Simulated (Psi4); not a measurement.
**C2H5S (SMILES [CH2]SC): U-wB97X/def2-SVPD**

What is the vertical doublet–quartet gap of C2H5S at U-wB97X/def2-SVPD? 

Program for the calculation: Psi4 1.11.

1 further run of the same task is left out (set aside as unsound or not needed).

## (1) The molecule

C2H5S has 8 atoms, charge 0, and is taken as a doublet. SMILES: `[CH2]SC`. Geometry: relaxed at PBE0-D4/def2-TZVP. This is one conformer, not always the lowest.

Bond lengths: C1–S2 1.695 Å, S2–C3 1.794 Å, C1–H4 1.080 Å, C1–H5 1.080 Å, C3–H6 1.091 Å, C3–H7 1.090 Å, C3–H8 1.091 Å. Angles: C1–S2–C3 101.6°, S2–C1–H4 121.4°, S2–C1–H5 117.4°, S2–C3–H6 110.5°, S2–C3–H7 107.2°, S2–C3–H8 110.5°, H4–C1–H5 120.8°, H6–C3–H7 109.1°, H6–C3–H8 110.1°, H7–C3–H8 109.3°.

## (2) Energy and gradient at U-wB97X/def2-SVPD

job.inp reads:

```
memory 1600 MB

molecule system {
  0 2
  C
  S 1 R2
  C 2 R3 1 A3
  H 1 R4 2 A4 3 D4
  H 1 R5 4 A5 2 D5
  H 3 R6 2 A6 1 D6
  H 3 R7 6 A7 2 D7
  H 3 R8 7 A8 6 D8

  R2 = 1.69485
  R3 = 1.793879
  A3 = 101.60215
  R4 = 1.080475
  A4 = 121.37579
  D4 = 8.64935
  R5 = 1.079955
  A5 = 120.82845
  D5 = -172.62205
  R6 = 1.090885
  A6 = 110.50506
  D6 = -60.43289
  R7 = 1.089804
  A7 = 109.14029
  D7 = 117.67626
  R8 = 1.09061
  A8 = 109.30331
  D8 = -120.4416
  symmetry c1
}

set reference uks
set puream true
set e_convergence 1e-09
set d_convergence 1e-08
set scf_type pk
set dft_radial_points 99
set dft_spherical_points 590
set maxiter 200

e_tot, wfn = gradient('wb97x/def2-SVPD', return_wfn=True)
```

The run is started by

```bash
$ psi4 -i job.inp -o job.out -n 1
```

job.out:

```text
Psi4 1.11 release

gradient() will perform analytic gradient computation.

   => Loading Basis Set <=

    Name: DEF2-SVPD
    Role: ORBITAL
    Keyword: BASIS

         ---------------------------------------------------------
                                   SCF
                              UKS Reference
                        1 Threads,   1525 MiB Core
         ---------------------------------------------------------

  ==> Geometry <==

    Molecular point group: c1
    Full point group: C1

    Geometry (in Angstrom), charge = 0, multiplicity = 2:

       Center              X                  Y                   Z               Mass
    ------------   -----------------  -----------------  -----------------  -----------------
         C            0.001918762259     0.449354100718    -1.381291461333    12.000000000000
         S            0.001918762259     0.449354100718     0.313558538667    31.972071174400
         C            0.001918762259    -1.307871831751     0.674333938192    12.000000000000
         H           -0.136809878415    -0.462632837287    -1.943839605753     1.007825032230
         H            0.027256926989     1.407791063675    -1.878342130249     1.007825032230
         H           -0.886792811855    -1.783589109723     0.257302892945     1.007825032230
         H           -0.011182930489    -1.414687437152     1.758811476229     1.007825032230
         H            0.900965456793    -1.779891763873     0.276411336638     1.007825032230

  Running in c1 symmetry.

  Rotational constants: A =      0.70453  B =      0.27417  C =      0.20519 [cm^-1]
  Rotational constants: A =  21121.19464  B =   8219.40703  C =   6151.32645 [MHz]
  Nuclear repulsion =  104.731059807722815

  Charge       = 0
  Multiplicity = 2
  Electrons    = 33
  Nalpha       = 17
  Nbeta        = 16

  ==> Algorithm <==

  SCF Algorithm Type is PK.
  DIIS enabled.
  MOM disabled.
  Fractional occupation disabled.
  Guess Type is SAD.
  Energy threshold   = 1.00e-09
  Density threshold  = 1.00e-08
  Integral threshold = 1.00e-12

  ==> Primary Basis <==

  Basis Set: DEF2-SVPD
    Blend: DEF2-SVPD
    Number of shells: 47
    Number of basis functions: 107
    Number of Cartesian functions: 113
    Spherical Harmonics?: true
    Max angular momentum: 2

  ==> DFT Potential <==

   => LibXC <=

    Version 7.1.2

   => Composite Functional: WB97X <=

    wB97X Hyb-GGA Exchange-Correlation Functional

    Deriv               =              1
    GGA                 =           TRUE
    Meta                =          FALSE

    Exchange Hybrid     =           TRUE
    MP2 Hybrid          =          FALSE

   => Exchange-Correlation Functionals <=

    1.0000   wB97X range-separated functional

   => Exact (HF) Exchange <=

    0.8423            HF,LR [omega = 0.3000]
    0.1577               HF

   => LibXC Density Thresholds  <==

    XC_HYB_GGA_XC_WB97X:  1.00E-14

   => Molecular Quadrature <=

    Radial Scheme          =       TREUTLER
    Pruning Scheme         =           NONE
    Nuclear Scheme         =       TREUTLER

    Blocking Scheme        =         OCTREE
    BS radius alpha        =              1
    Pruning alpha          =              1
    Radial Points          =             99
    Spherical Points       =            590
    Total Points           =         447449
    Total Blocks           =           3211
    Max Points             =            256
    Max Functions          =            107
    Weights Tolerance      =       1.00E-15

  ==> Integral Setup <==

  Using in-core PK algorithm.
   Calculation information:
      Number of atoms:                   8
      Number of AO shells:              47
      Number of primitives:             79
      Number of atomic orbitals:       113
      Number of basis functions:       107

      Integral cutoff                 1.00e-12
      Number of threads:                 1

  Performing in-core PK
  Using 50086593 doubles for integral storage.
  We computed 628607 shell quartets total.
  Whereas there are 636756 unique shell quartets.

  Computing range-separated integrals for PK
  We computed 628607 wK shell quartets total.
  Whereas there are 636756 wK unique shell quartets.

  ==> DiskJK: Disk-Based J/K Matrices <==

    J tasked:                  Yes
    K tasked:                  Yes
    wK tasked:                 Yes
    Omega:               3.000E-01
    Memory [MiB]:             1000
    Schwarz Cutoff:          1E-12

  Cached 11.1% of DFT collocation blocks in 0.136 [GiB].

  Minimum eigenvalue in the overlap matrix is 4.3272814583E-04.
  Reciprocal condition number of the overlap matrix is 5.0344852182E-05.
    Using symmetric orthogonalization.

  ==> Pre-Iterations <==

  SCF Guess: Superposition of Atomic Densities via on-the-fly atomic UHF (no occupation information).

   -------------------------
    Irrep   Nso     Nmo
   -------------------------
     A        107     107
   -------------------------
    Total     107     107
   -------------------------

  ==> Iterations <==

                        Total Energy        Delta E     RMS |[F,P]|

   @UKS iter SAD:  -476.67552493817749   -4.76676e+02   0.00000e+00
   @UKS iter   1:  -477.03409599143561   -3.58571e-01   4.15052e-03 ADIIS/DIIS
   @UKS iter   2:  -477.09366717661266   -5.95712e-02   3.05296e-03 ADIIS/DIIS
   @UKS iter   3:  -477.14878115863684   -5.51140e-02   3.63769e-04 ADIIS/DIIS
   @UKS iter   4:  -477.15047699091622   -1.69583e-03   1.87790e-04 ADIIS/DIIS
   @UKS iter   5:  -477.15104690274507   -5.69912e-04   7.71058e-05 DIIS
   @UKS iter   6:  -477.15120774398844   -1.60841e-04   4.51596e-05 DIIS
   @UKS iter   7:  -477.15128736754366   -7.96236e-05   1.52500e-05 DIIS
   @UKS iter   8:  -477.15129460095994   -7.23342e-06   4.25700e-06 DIIS
   @UKS iter   9:  -477.15129496160750   -3.60648e-07   1.26670e-06 DIIS
   @UKS iter  10:  -477.15129499884239   -3.72349e-08   3.47899e-07 DIIS
   @UKS iter  11:  -477.15129500208616   -3.24377e-09   1.02463e-07 DIIS
   @UKS iter  12:  -477.15129500239129   -3.05135e-10   2.85176e-08 DIIS
   @UKS iter  13:  -477.15129500241608   -2.47837e-11   1.00214e-08 DIIS
   @UKS iter  14:  -477.15129500241852   -2.44427e-12   4.09571e-09 DIIS
  Energy and wave function converged.

  ==> Post-Iterations <==

   Electrons on quadrature grid:
      Nalpha   =   16.9999997981 ; deviation = -2.019e-07
      Nbeta    =   15.9999998803 ; deviation = -1.197e-07
      Ntotal   =   32.9999996783 ; deviation = -3.217e-07

   @Spin Contamination Metric:   7.247847611E-03
   @S^2 Expected:                7.500000000E-01
   @S^2 Observed:                7.572478476E-01
   @S   Expected:                5.000000000E-01
   @S   Observed:                5.000000000E-01

    Orbital Energies [Eh]
    ---------------------

    Alpha Occupied:

       1A    -88.848417     2A    -10.304628     3A    -10.285467
       4A     -8.050314     5A     -6.018435     6A     -6.013607
       7A     -6.010678     8A     -0.952632     9A     -0.828593
      10A     -0.713020    11A     -0.573291    12A     -0.553795
      13A     -0.550623    14A     -0.490053    15A     -0.432948
      16A     -0.415778    17A     -0.265587

    Alpha Virtual:

      18A      0.090144    19A      0.101996    20A      0.106426
      21A      0.127524    22A      0.144322    23A      0.153983
      24A      0.165493    25A      0.182026    26A      0.202369
      27A      0.219119    28A      0.239130    29A      0.243452
      30A      0.250953    31A      0.257468    32A      0.285576
      33A      0.288481    34A      0.310091    35A      0.317675
      36A      0.327486    37A      0.332166    38A      0.361833
      39A      0.385035    40A      0.408098    41A      0.411992
      42A      0.422549    43A      0.435844    44A      0.447805
      45A      0.450334    46A      0.457526    47A      0.472504
      48A      0.476709    49A      0.482488    50A      0.506057
      51A      0.522981    52A      0.524444    53A      0.531702
      54A      0.532624    55A      0.545481    56A      0.571655
      57A      0.593215    58A      0.602243    59A      0.628314
      60A      0.678207    61A      0.852115    62A      0.865563
      63A      0.888217    64A      0.915906    65A      0.920292
      66A      0.938160    67A      0.962925    68A      0.984135
      69A      1.016959    70A      1.048332    71A      1.058370
      72A      1.069517    73A      1.087174    74A      1.117313
      75A      1.172178    76A      1.199513    77A      1.215127
      78A      1.268778    79A      1.279587    80A      1.352164
      81A      1.487955    82A      1.524647    83A      1.598439
      84A      1.656662    85A      1.673756    86A      1.716082
      87A      1.768935    88A      1.844764    89A      1.938886
      90A      1.967121    91A      2.016824    92A      2.124545
      93A      2.127777    94A      2.148103    95A      2.189959
      96A      2.222991    97A      2.263436    98A      2.394556
      99A      2.399021   100A      2.591035   101A      2.606585
     102A      2.615061   103A      2.907685   104A      3.104864
     105A      3.118241   106A      3.130881   107A      3.169598

    Beta Occupied:

       1A    -88.847349     2A    -10.304748     3A    -10.277954
       4A     -8.049409     5A     -6.017886     6A     -6.013121
       7A     -6.007071     8A     -0.942384     9A     -0.815314
      10A     -0.690286    11A     -0.567298    12A     -0.548884
      13A     -0.544497    14A     -0.483506    15A     -0.424387
      16A     -0.366822

    Beta Virtual:

      17A      0.030388    18A      0.090685    19A      0.102011
      20A      0.107965    21A      0.128423    22A      0.145039
      23A      0.156150    24A      0.165149    25A      0.186296
      26A      0.205215    27A      0.219220    28A      0.243438
      29A      0.245552    30A      0.250118    31A      0.262996
      32A      0.285217    33A      0.289903    34A      0.313347
      35A      0.320383    36A      0.323814    37A      0.338668
      38A      0.361541    39A      0.389379    40A      0.408810
      41A      0.414018    42A      0.425932    43A      0.435934
      44A      0.448051    45A      0.449472    46A      0.458700
      47A      0.473306    48A      0.474388    49A      0.482677
      50A      0.506740    51A      0.521810    52A      0.524444
      53A      0.532302    54A      0.535039    55A      0.548234
      56A      0.572297    57A      0.589778    58A      0.602504
      59A      0.626652    60A      0.678730    61A      0.862969
      62A      0.874713    63A      0.890375    64A      0.922317
      65A      0.930557    66A      0.953300    67A      0.966631
      68A      0.989141    69A      1.017733    70A      1.050599
      71A      1.061315    72A      1.076705    73A      1.090599
      74A      1.120662    75A      1.177239    76A      1.203806
      77A      1.221337    78A      1.271872    79A      1.281526
      80A      1.355897    81A      1.491737    82A      1.526740
      83A      1.616632    84A      1.660410    85A      1.673675
      86A      1.731607    87A      1.769861    88A      1.847146
      89A      1.955401    90A      1.968493    91A      2.016956
      92A      2.125718    93A      2.133325    94A      2.157814
      95A      2.220001    96A      2.234902    97A      2.293058
      98A      2.400591    99A      2.433074   100A      2.601509
     101A      2.607256   102A      2.619639   103A      2.908020
     104A      3.116682   105A      3.128773   106A      3.131667
     107A      3.170158

    Final Occupation by Irrep:
              A
    DOCC [    16 ]
    SOCC [     1 ]
    NA   [    17 ]
    NB   [    16 ]

  @UKS Final Energy:  -477.15129500241852

   => Energetics <=

    Nuclear Repulsion Energy =            104.7310598077228150
    One-Electron Energy =                -862.6308422467727723
    Two-Electron Energy =                 308.8493238750315300
    DFT Exchange-Correlation Energy =     -28.1008364384000373
    Empirical Dispersion Energy =           0.0000000000000000
    VV10 Nonlocal Energy =                  0.0000000000000000
    Total Energy =                       -477.1512950024185216

  UHF NO Occupations:
  HONO-2 :   15  A 1.9990971
  HONO-1 :   16  A 1.9979045
  HONO-0 :   17  A 1.0000000
  LUNO+0 :   18  A 0.0020955
  LUNO+1 :   19  A 0.0009029
  LUNO+2 :   20  A 0.0003042
  LUNO+3 :   21  A 0.0002250

Computation Completed

Properties will be evaluated at   0.000000,   0.000000,   0.000000 [a0]

Properties computed using the SCF density matrix

 Multipole Moments:

 ------------------------------------------------------------------------------------
     Multipole            Electronic (a.u.)      Nuclear  (a.u.)        Total (a.u.)
 ------------------------------------------------------------------------------------

 L = 1.  Multiply by 2.5417464519 to convert [e a0] to [Debye]
 Dipole X            :          0.0611641           -0.0998491           -0.0386850
 Dipole Y            :          3.1719652           -3.7689659           -0.5970007
 Dipole Z            :          1.4200964           -1.4257314           -0.0056350
 Magnitude           :                                                    0.5982793

 ------------------------------------------------------------------------------------

	total time  =         37 seconds =       0.62 minutes

         ------------------------------------------------------------
                                   SCF GRAD
         ------------------------------------------------------------

  ==> Geometry <==

    Molecular point group: c1
    Full point group: C1

    Geometry (in Angstrom), charge = 0, multiplicity = 2:

       Center              X                  Y                   Z               Mass
    ------------   -----------------  -----------------  -----------------  -----------------
         C            0.001918762259     0.449354100718    -1.381291461333    12.000000000000
         S            0.001918762259     0.449354100718     0.313558538667    31.972071174400
         C            0.001918762259    -1.307871831751     0.674333938192    12.000000000000
         H           -0.136809878415    -0.462632837287    -1.943839605753     1.007825032230
         H            0.027256926989     1.407791063675    -1.878342130249     1.007825032230
         H           -0.886792811855    -1.783589109723     0.257302892945     1.007825032230
         H           -0.011182930489    -1.414687437152     1.758811476229     1.007825032230
         H            0.900965456793    -1.779891763873     0.276411336638     1.007825032230

  Nuclear repulsion =  104.731059807722815

  ==> Basis Set <==

  Basis Set: DEF2-SVPD
    Blend: DEF2-SVPD
    Number of shells: 47
    Number of basis functions: 107
    Number of Cartesian functions: 113
    Spherical Harmonics?: true
    Max angular momentum: 2

  ==> DirectJKGrad: Integral-Direct SCF Gradients <==

    Gradient:                    1
    J tasked:                  Yes
    K tasked:                  Yes
    wK tasked:                 Yes
    Omega:               3.000E-01
    Integrals threads:           1
    Schwarz Cutoff:          1E-12

  ==> DFT Potential <==

   => LibXC <=

    Version 7.1.2

   => Composite Functional: WB97X <=

    wB97X Hyb-GGA Exchange-Correlation Functional

    Deriv               =              1
    GGA                 =           TRUE
    Meta                =          FALSE

    Exchange Hybrid     =           TRUE
    MP2 Hybrid          =          FALSE

   => Exchange-Correlation Functionals <=

    1.0000   wB97X range-separated functional

   => Exact (HF) Exchange <=

    0.8423            HF,LR [omega = 0.3000]
    0.1577               HF

   => LibXC Density Thresholds  <==

    XC_HYB_GGA_XC_WB97X:  1.00E-14

   => Molecular Quadrature <=

    Radial Scheme          =       TREUTLER
    Pruning Scheme         =           NONE
    Nuclear Scheme         =       TREUTLER

    Blocking Scheme        =         OCTREE
    BS radius alpha        =              1
    Pruning alpha          =              1
    Radial Points          =             99
    Spherical Points       =            590
    Total Points           =         447449
    Total Blocks           =           3211
    Max Points             =            256
    Max Functions          =            107
    Weights Tolerance      =       1.00E-15

  -Total Gradient:
     Atom            X                  Y                   Z
    ------   -----------------  -----------------  -----------------
       1       -0.000476237719    -0.000753674490     0.002056055851
       2       -0.000105737752    -0.002724762831    -0.007275013835
       3        0.000013575226    -0.002861861268     0.000249242194
       4        0.000753401585     0.005706201428     0.003447107984
       5       -0.000212498592    -0.005370584081     0.002938620908
       6        0.003977007359     0.002517280321     0.001764390031
       7        0.000050543271     0.001048179342    -0.004699313607
       8       -0.004014338050     0.002473697750     0.001647195541

	total time  =         10 seconds =       0.17 minutes

    Psi4 run time: 0:00:47.54
```

It took 49 s on 1 thread of Intel Xeon 6975P-C (Granite Rapids), shared host; peak memory 0.75 GiB.

(Continued in part 2 of 2.)
